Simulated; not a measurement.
A nudged elastic band was laid between two geometries of C2H3N + HS (8 atoms, charge 0, multiplicity 2).

Computed with UKS PBE0-D4/def2-SVPD.

```json
{
 "movable images": "7",
 "climbing image": "yes",
 "spring": "5.0 eV/Å²",
 "optimiser": "quadratic models (default)",
 "start path": "through a guess of the saddle point",
 "force threshold": "0.05 eV/Å",
 "iteration limit": "60",
 "end points": "relaxed"
}
```

First end point:

```xyz
8
Properties=species:S:1:pos:R:3
H 0.433 1.010 0.653
C -0.478 1.085 0.043
C -0.750 -0.209 -0.556
N -0.937 -1.253 -1.017
S 2.216 -1.766 0.860
H -1.317 1.392 0.682
H -0.328 1.842 -0.738
H 1.161 -2.101 0.074
```

Last end point:

```xyz
8
Properties=species:S:1:pos:R:3
H 1.311 -1.408 -0.284
C -0.916 1.300 -0.058
C -0.898 0.264 -0.975
N -0.858 -0.626 -1.736
S 1.954 -1.038 0.845
H -0.169 1.310 0.737
H -1.661 2.092 -0.134
H 1.237 -1.893 1.606
```

Which bonds break or form, and what moves?

Bonds broken: H1–C2. Bonds formed: H1–S5. C2H3N + HS becomes C2H2N + H2S.

Give the energies along the band, and the barrier.

The run converged. The highest image is number 4 of 0 to 8, 0.64 eV above the first end and 0.34 eV above the last; the last end lies 0.30 eV above the first. A vibrational analysis at the climbing image gives one clearly imaginary mode, 982i cm⁻¹: a first-order saddle point.

| image | path coordinate (Å) | energy (eV) | H1–C2 (Å) | H1–S5 (Å) |
| --- | --- | --- | --- | --- |
| 0 | 0.00 | 0.00 | 1.10 | 3.31 |
| 1 | 0.65 | 0.02 | 1.10 | 2.92 |
| 2 | 1.29 | 0.05 | 1.10 | 2.74 |
| 3 | 1.94 | 0.14 | 1.11 | 2.28 |
| 4 | 2.58 | 0.64 | 1.49 | 1.48 |
| 5 | 3.62 | 0.40 | 2.50 | 1.35 |
| 6 | 4.64 | 0.35 | 3.14 | 1.35 |
| 7 | 5.66 | 0.32 | 3.39 | 1.35 |
| 8 | 6.68 | 0.30 | 3.51 | 1.35 |

What is the geometry of the highest image?


```xyz
8
Properties=species:S:1:pos:R:3
H 0.792 0.059 0.412
C -0.426 0.806 -0.003
C -1.157 -0.070 -0.833
N -1.731 -0.823 -1.509
S 1.952 -0.732 0.887
H -0.839 1.004 0.989
H 0.085 1.637 -0.498
H 1.325 -1.881 0.554
```

What are the harmonic wavenumbers there?

982i, 58, 88, 323, 376, 400, 462, 579, 795, 1009, 1040, 1085, 1250, 1412, 2301, 2725, 3147, 3258 cm⁻¹.

Time of the run: 20 min on 4 threads of Arm Neoverse N1, with other jobs on the host, peak memory 0.43 GiB.
